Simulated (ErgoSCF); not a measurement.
# CH2ClN (SMILES [H]/N=C/Cl) at 5 levels

Aim: a comparison of 5 runs (HF/6-31G, HF/def2-SVP, HF/6-311G**, B3LYP/pcseg-1, PBE0/def2-SVP) of CH2ClN. 

The calculation is run with ErgoSCF 3.8.

1 further run of the same task is left out (set aside as unsound or not needed).

## (1) Starting point

CH2ClN: 5 atoms, total charge 0, spin state singlet. As SMILES, `[H]/N=C/Cl`. The coordinates come from a PBE0-D4/def2-TZVP relaxation.

Bond lengths: N1–C2 1.247 Å, C2–Cl3 1.729 Å, N1–H4 1.019 Å, C2–H5 1.091 Å. Angles: N1–C2–Cl3 121.0°, N1–C2–H5 128.0°, Cl3–C2–H5 111.0°, C2–N1–H4 110.5°.

## (2) The energy at HF/6-31G (run 1)

Contents of ergo.in:

```
# single point, CH2ClN
set_nthreads("env")
molecule_inline
N     -1.42636528    -1.11191485    -0.51438345
C      0.45523502     0.12509987     0.18254754
Cl     2.85934460    -1.28558068     1.88783640
H     -2.64675041     0.01209425    -1.49137186
H      0.85283340     2.12140655    -0.14286330
EOF
tmpdir = "."
scf.use_diagonalization = 1
scf.max_number_of_iterations = 120
scf.output_mulliken_pop = 1
basis = "6-31G"
run "HF"
```

The basis set 6-31G is read from a file made from the Basis Set Exchange's data (not shown).

Run with:

```console
$ ergo ergo.in
```

Standard output:

```text
[...]
INSC SCF_general constructor, number of basis functions: 35
[...]
INSC Energy   1 =       -351.16838081697
[...]
INDE E_LUMO =          0.13471032957
[...]
INSC Energy  18 =       -552.85733380343  ( diff     -0.000000000002501 )
[...]
RESC CONVERGED after  18 iterations.
RESC FINAL ENERGY:       -552.85733380343
[...]
INSC SCF: dipole_moment_x [atomic units] =      -0.31271023
INSC SCF: dipole_moment_y [atomic units] =       1.25024075
INSC SCF: dipole_moment_z [atomic units] =      -0.51249061
[...]
```

Run time: 3.6 s. Hardware: 1 thread of Intel Xeon Platinum 8488C (Sapphire Rapids), shared host; peak memory 0.27 GiB.

## (3) The energy at HF/def2-SVP (run 2)

Contents of mol.xyz:

```xyz
5
CH2ClN
N     -0.754800    -0.588400    -0.272200
C      0.240900     0.066200     0.096600
Cl     1.513100    -0.680300     0.999000
H     -1.400600     0.006400    -0.789200
H      0.451300     1.122600    -0.075600
```

Contents of ergo.in:

```
set_nthreads(1)
basis = "def2-SVP"
scf.use_diagonalization = 1
scf.max_number_of_iterations = 120
scf.output_mulliken_pop = 1
tmpdir = "."
molecule "mol.xyz"
run "HF"
```

The basis set def2-SVP is read from a file made from the Basis Set Exchange's data (not shown).

Run with:

```console
$ ergo < ergo.in
```

Standard output:

```text
[...]
INSC SCF_general constructor, number of basis functions: 56
[...]
INSC Energy   1 =       -247.76700125023
[...]
INDE E_LUMO =          0.14389847154
[...]
INSC Energy  25 =       -552.73590684037  ( diff     -0.000000000001933 )
[...]
RESC CONVERGED after  25 iterations.
RESC FINAL ENERGY:       -552.73590684037
[...]
INSC SCF: dipole_moment_x [atomic units] =      -0.19791813
INSC SCF: dipole_moment_y [atomic units] =       1.05912938
INSC SCF: dipole_moment_z [atomic units] =      -0.39733855
[...]
```

Run time: 14 s. Hardware: 1 thread of Intel Xeon Platinum 8488C (Sapphire Rapids), shared host; peak memory 0.27 GiB.

Runs 3 to 4 aren't shown in full; the table further down has their settings and results.

## (4) The energy at PBE0/def2-SVP (run 5)

Contents of run.inp:

```
set_nthreads(1)
molecule_inline Angstrom
N  -0.754800 -0.588400 -0.272200
C  0.240900 0.066200 0.096600
Cl 1.513100 -0.680300 0.999000
H  -1.400600 0.006400 -0.789200
H  0.451300 1.122600 -0.075600
EOF
tmpdir = "."
scf.use_diagonalization = 1
XC.radint = 1e-11
scf.max_number_of_iterations = 120
scf.output_mulliken_pop = 1
basis = "def2-SVP"
XC.sparse_mode = 0
charge = 0
XC.angint = 41
run "PBE0"
```

The basis set def2-SVP is read from a file made from the Basis Set Exchange's data (not shown).

Run with:

```console
$ ergo run.inp
```

Standard output:

```text
[...]
INDF Weighted mixed functional:
[...]
INSC Energy   1 =       -254.93236623334
[...]
INDE E_LUMO =         -0.01563980385
[...]
INSC Energy  27 =       -553.75882027364  ( diff      0.000000000000455 )
[...]
RESC CONVERGED after  27 iterations.
RESC FINAL ENERGY:       -553.75882027364
[...]
INSC SCF: dipole_moment_x [atomic units] =      -0.19356038
INSC SCF: dipole_moment_y [atomic units] =       0.92490161
INSC SCF: dipole_moment_z [atomic units] =      -0.35837491
[...]
```

It took 22 s on 1 thread of Intel Xeon Platinum 8488C (Sapphire Rapids), shared host; peak memory 0.27 GiB.

## (5) The series

```tsv
run	level	integration grid	radint	energy (Eh)	dipole moment (D)	wall time
1	HF/6-31G	–	–	-552.857334	3.53	3.6 s
2	HF/def2-SVP	–	–	-552.735907	2.92	14 s
3	HF/6-311G**	–	–	-552.985128	2.98	21 s
4	B3LYP/pcseg-1	Turbo	1e-11	-554.219999	2.67	27 s
5	PBE0/def2-SVP	Turbo	1e-11	-553.758820	2.57	22 s
```

## (6) Outcome

```
            quantity          value
 run 5: total energy  -553.75882 Eh
run 5: dipole moment         2.57 D
```

What this shows: The dipole moment (its size) runs from 2.57 D (PBE0/def2-SVP) to 3.53 D (HF/6-31G). The two ends differ in method and basis. Totals of different functionals can't be ranked against each other. All runs together took 87 s, the longest 27 s.
